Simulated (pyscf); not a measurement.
H₃C–CH(CH₃)–Al(CH₃)–CH₃ + methane (CH₄) -> propane (H₃C–CH₂–CH₃) + trimethylaluminium (H₃C–Al(CH₃)–CH₃), a four-centre exchange (singlet surface; Al–C, C–H broken, C–H, Al–C formed). Structures and frequencies: ωB97X-D3(BJ)/def2-SVP in PySCF. Energies in kcal/mol from the separated reactants.

Small-basis levels: PySCF, no dispersion term, spherical d functions. AM1 to PM7: differences of heats of formation from MOPAC. GFN2-xTB: tblite. Cost: rough CPU time at the saddle relative to B3LYP/6-31G*, from one job on a shared machine, too rough to rank the functionals: SVWN5 and PBE need no exact exchange and aren't inherently dearer than B3LYP in the same basis.

```
level                   barrier  reaction energy        cost
----------------------  -------  ---------------  ----------
HF/STO-3G                  80.5             -4.6        0.05
HF/3-21G                   58.2             -5.1         0.1
MP2/6-31G*                 40.8             -3.5         0.2
SVWN5/6-31G*               18.6             -3.5           2
PBE/6-31G*                 30.9             -4.7           2
B3LYP/3-21G                 [?]             -4.5         0.8
B3LYP/LANL2DZ              44.0             -6.1         0.8
B3LYP/6-311+G**            38.9             -6.1           2
GFN2-xTB                   30.7             -5.4           –
AM1                        42.4             -4.7           –
PM6                        69.0             +4.8           –
PM7                         [?]             -7.3           –
ωB97M-D3(BJ)/def2-TZVP      [?]             -4.5           –
```

**Question.** What belongs in the gaps?

**Answer.** 
- B3LYP/3-21G, barrier: 41.1
- PM7, barrier: -10.5
- ωB97M-D3(BJ)/def2-TZVP, barrier: 32.6

Against the last row the barrier runs from -43.0 (PM7) to +48.0 kcal/mol (HF/STO-3G). At PM7 this geometry lies under both the separated reactants and the separated products, so the entry may be no barrier of that level: it is a single point on another level's saddle. ωB97M-D3(BJ)/def2-TZVP has limits of its own. On the reactant side the descent ends in a complex (not fully relaxed), 4.5 kcal/mol under the separated species and 36.3 kcal/mol under the saddle at ωB97X-D3(BJ)/def2-TZVP. On the product side the descent ends in a complex, 5.4 kcal/mol under the separated species and 40.9 kcal/mol under the saddle at ωB97X-D3(BJ)/def2-TZVP. At the saddle there is also a short Al–H contact that neither side keeps. This is the saddle that the search found; another between the same sides may lie lower.
